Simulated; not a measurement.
**Energy profile**

The step: C₃H₆F₂ (CC(F)CF) → C₃H₅F (CC=CF) + HF; bonds formed: F1–H8; bonds broken: F1–C2, C5–H8 (atoms numbered as in the saddle structure below).

```xyz
11
angstrom
F -1.2124 0.4137 1.3896
C 0.3156 -0.1827 0.3272
C -0.3923 -1.1243 -0.5622
H 0.8153 -0.5699 1.2083
C 0.5854 1.1335 -0.0634
F 1.5817 1.7961 0.5856
H 0.4865 1.4341 -1.1022
H -0.5317 1.2110 0.6133
H -1.0086 -0.5979 -1.2913
H 0.3701 -1.6947 -1.1074
H -1.0096 -1.8191 0.0023
```

Electronic energies by CCSD(T) at an estimated basis limit (MP2 extrapolated from triple and quadruple zeta, plus CCSD(T) − MP2 in triple zeta), on PBE0-D4/def2-TZVP structures; C$_{3}$H$_{6}$F$_{2}$, singlet; no counterpoise correction. Basis: def2-TZVPP and def2-QZVPP; cores frozen in the correlated methods. Extrapolation: Hartree–Fock as exp(−7.88 √X), correlation as X^−2.97.

Question: Give the profile in eV, counted from the start structure. (An estimate is asked for; the value comes from the calculation.)

Answer: The calculation gives:
```tsv
point	eV
start structure	0.000
saddle	2.864
end structure	0.446
separated: HF (F1, H8; singlet) + C$_{3}$H$_{5}$F (linked as [CH3][CH][CH][F]; C2, C3, H4, C5, F6, H7, H9, H10, H11; singlet)	0.618
```

T1 diagnostic: at most 0.019.

For scale, one of the runs: CCSD(T)/def2-TZVPP, 239 basis functions (an equivalent command: `dft run in.yaml --threads 4`). The run took 81 s on 4 CPU threads (shared host), with 5.1 GiB of host memory at its peak.
